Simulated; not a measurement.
F₂, triplet, at the geometry of the source list (a higher spin typed on purpose: for a closed-shell molecule this is an excited state); the program with HF/6-31G.

The program was given this input:
Input:
```yaml
crystal:
  periodic: [false, false, false]
  atoms:
    - {symbol: F, position_ang: [0.70100000, 0.00000000, 0.00000000]}
    - {symbol: F, position_ang: [-0.70100000, 0.00000000, 0.00000000]}
basis:
  gaussian:
    orbitals: 6-31G
hamiltonian:
  xc: hf
magnetization: {spin_polarized: true, initial_magnetization: 2}
scf: {lower_state_search: off}
```

What the program printed (banner, timings and long lists left out):

```
Functional definition: HF
these checks for a lower state are left out or cut short: stability, starts, cluster_reference, orbital_swaps, neighbouring_geometries, increment
153 factors; integrals over basis functions are off by at most 1.2e-4 eV
mean field evaluation 1: about -5402.2341 eV, gradient 8.7e0 eV
mean field evaluation 2: about -5402.2651 eV, gradient 8.7e0 eV
mean field evaluation 4: about -5402.6712 eV, gradient 7.7e-1 eV
mean field evaluation 8: about -5402.6741 eV, gradient 2.5e-3 eV
mean field -5402.67406079 eV, -198.5446096699 hartree, gradient 1.5e-6 eV, S^2 2.026181; 0 other end points of the search recorded, 0 dependent functions left out
reference -5402.67406079 eV, -198.5446096699 hartree; 10, 8 occupied and 8, 10 virtual orbitals, 153 factors
Total energy: -5402.67406079 eV, -198.5446096699 hartree
Checks for a lower state left out: stability, starts, cluster_reference, orbital_swaps, neighbouring_geometries, increment
```
